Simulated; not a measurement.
System: pyrite FeS2. Method: r²SCAN-D4 (plane waves, PAW).

The input as run:

Input:
```yaml
crystal:
  lattice:
    - [5.3471558268, 0.0, 0.0]
    - [0.0, 5.3471558268, 0.0]
    - [0.0, 0.0, 5.3471558268]
  atoms:
    - { symbol: Fe, position: [0.0, 0.5, 0.5] }
    - { symbol: Fe, position: [0.5, 0.0, 0.5] }
    - { symbol: Fe, position: [0.0, 0.0, 0.0] }
    - { symbol: Fe, position: [0.5, 0.5, 0.0] }
    - { symbol: S, position: [0.6151470805, 0.8848529195, 0.1151470805] }
    - { symbol: S, position: [0.1151470805, 0.6151470805, 0.8848529195] }
    - { symbol: S, position: [0.6151470805, 0.6151470805, 0.6151470805] }
    - { symbol: S, position: [0.3848529195, 0.3848529195, 0.3848529195] }
    - { symbol: S, position: [0.8848529195, 0.1151470805, 0.6151470805] }
    - { symbol: S, position: [0.8848529195, 0.3848529195, 0.1151470805] }
    - { symbol: S, position: [0.1151470805, 0.8848529195, 0.3848529195] }
    - { symbol: S, position: [0.3848529195, 0.1151470805, 0.8848529195] }
basis:
  ecutwfc: 560
  ecutrho_ratio: 4
  xc_grid: 3
kpoints:
  mp_grid: { grid: [6, 6, 6] }
hamiltonian:
  xc: r2scan
  dispersion: d4
  pseudopotentials: { kind: paw }
scf:
  occupations: { method: fermi_dirac, width: 0.01 }
output:
  forces: true
  stress: true
  eigenvalues: true
relax:
  f_tol: 0.004
  escape_saddle: false
  max_steps: 80
```

Output (set-up and result lines):

```
WARN output.stress: scf.convergence.dr2_threshold = 1.6e-8 eV (the default of a walk held to its f_tol) is looser than the 1.2e-9 eV advised for a printed …
Relaxation: its limit of steps is 80 (relax.max_steps)
Crystal: 12 atoms, lattice volume = 152.886 Å³
Basis set: ecut = 560 eV, 4625 PW (Γ), exchange–correlation on 135×135×135 points (27 copies of the dense FFT grid, shifted against one another)
Bands: 68, of which v1, the nominal top of the filled ones, is band 56 counted from 1 (55 counted from 0)
Symmetry: 24 space group operations
Space group: Pa-3 (ITA 205), of the structure as read, at distance tolerance 5.3e-5 Å
k-points: 24 of 216
Functional: x = r2scan, c = r2scan; τ floored in thin density (d = 2e-4 eV/Å³)
SCF iter   1: F=—  HF=-25197.520655 eV  |F-HF|=—  |Δ(HF+E_count)|=         —  Δρ=1.24e-2  dr2=1.57e-1  dr2_τ=4.07e-1
SCF iter   2: F=—  HF=-25198.078057 eV  |F-HF|=—  |Δ(HF+E_count)|=   5.57e-1  Δρ=8.38e-3  dr2=4.55e-2  dr2_τ=3.88e-3
  ...
SCF 1 converged in 9 iterations: F = -25198.087534 eV  dr2 = 3.39e-8
Crystal: 12 atoms, lattice volume = 152.886 Å³
Initial density: handed on by an earlier stage of this run
  ...
relax step   3: F+E_penalty+E_count = -25198.08829997 eV  Δ(F+E_penalty+E_count) = -2.369e-4 eV  max|allowed force component| = 3.198e-4 eV/Å  Δτ_max = 0.0017 Å  (6 SCF iters, accepted)
Crystal: 12 atoms, lattice volume = 152.886 Å³
SCF iter   1: F=—  HF=-25198.088300 eV  |F-HF|=—  |Δ(HF+E_count)|=         —  Δρ=1.90e-6  dr2=4.31e-9  dr2_τ=4.19e-11
SCF iter   2: F=-25198.088300 eV  HF=-25198.088300 eV  |F-HF|=4.67e-9  |Δ(HF+E_count)|=  8.59e-10  Δρ=2.03e-6  dr2=5.32e-9  dr2_τ=8.88e-11
SCF 4 converged in 2 iterations: F = -25198.088300 eV  dr2 = 5.32e-9
SCF converged after 2 iterations
Free energy (F): -25198.088300 eV
Internal energy: -25198.088300 eV  (E = F + TS)
E sigma→0 (E₀):  -25198.088300 eV
Fermi energy:    13.581052 eV
--- Forces (eV/Å), atoms counted from 1 ---
  atom   1  Fe     0.00000000    -0.00000000     0.00000000
  atom   2  Fe     0.00000000    -0.00000000     0.00000000
  atom   3  Fe     0.00000000    -0.00000000     0.00000000
  atom   4  Fe     0.00000000    -0.00000000     0.00000000
  atom   5  S      0.00031246    -0.00031246     0.00031246
  atom   6  S      0.00031246     0.00031246    -0.00031246
  atom   7  S      0.00031246     0.00031246     0.00031246
  atom   8  S     -0.00031246    -0.00031246    -0.00031246
  atom   9  S     -0.00031246     0.00031246     0.00031246
  atom  10  S     -0.00031246    -0.00031246     0.00031246
  atom  11  S      0.00031246    -0.00031246    -0.00031246
  atom  12  S     -0.00031246     0.00031246    -0.00031246
--- Stress (GPa, compression-positive) ---
        3.410814       0.000000       0.000000
        0.000000       3.410814       0.000000
        0.000000       0.000000       3.410814
  P = ⅓ Tr σ = 3.4108 GPa (34.108 kbar)
```

The cell is one volume of an energy–volume scan, off the minimum.

The PAW data were made under PBE.

The program is a code for electronic structure.
